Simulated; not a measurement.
Input file:

```yaml
crystal:
  periodic: [false, false, false]
  atoms:
    - {symbol: Al, position_ang: [0.000000, 0.185351, 2.534509]}
    - {symbol: Al, position_ang: [0.000000, -0.038674, -2.739268]}
    - {symbol: H, position_ang: [0.000000, -1.379157, 5.371461]}
    - {symbol: H, position_ang: [0.000000, -2.547251, 0.109741]}
basis:
  gaussian: {orbitals: 6-31G}
magnetization: {spin_polarized: true, initial_magnetization: 0}
hamiltonian: {xc: {name: r2SCAN}}
```

```sh
$ dft run in.yaml --threads 1 --pin off --events-out ev --progress --plain --max-ram 2393MiB
```

Output:

```
342 factors; integrals over basis functions are off by at most 2.6e-4 eV
mean field evaluation 1: about -13208.6708 eV, gradient 1.6e1 eV
mean field evaluation 2: about -13159.2386 eV, gradient 3.1e1 eV
mean field evaluation 4: about -13214.6134 eV, gradient 4.4e0 eV
mean field evaluation 8: about -13214.8749 eV, gradient 1.1e0 eV
mean field evaluation 16: about -13214.8968 eV, gradient 4.7e-3 eV
mean field evaluation 32: about -13215.4150 eV, gradient 1.9e-2 eV
mean field evaluation 64: about -13215.3867 eV, gradient 8.7e-2 eV
mean field evaluation 96: about -13212.3986 eV, gradient 8.2e0 eV
mean field evaluation 128: about -13212.3215 eV, gradient 7.5e0 eV
mean field evaluation 160: about -13214.7090 eV, gradient 2.4e0 eV
mean field evaluation 192: about -13214.8146 eV, gradient 1.5e0 eV
mean field -13215.41507736 eV, -485.6575463630 hartree, gradient 4.8e-6 eV, S^2 1.255645; 14 other end points of the search recorded, 0 dependent functions left out
reference -13215.41509790 eV, -485.6575471177 hartree; 14, 14 occupied and 16, 16 virtual orbitals, 342 factors
Total energy: -13215.41509790 eV, -485.6575471177 hartree
```

Ran on 1 thread of Arm Neoverse V1, shared host: 19 s wall, 0.16 GiB peak host memory.
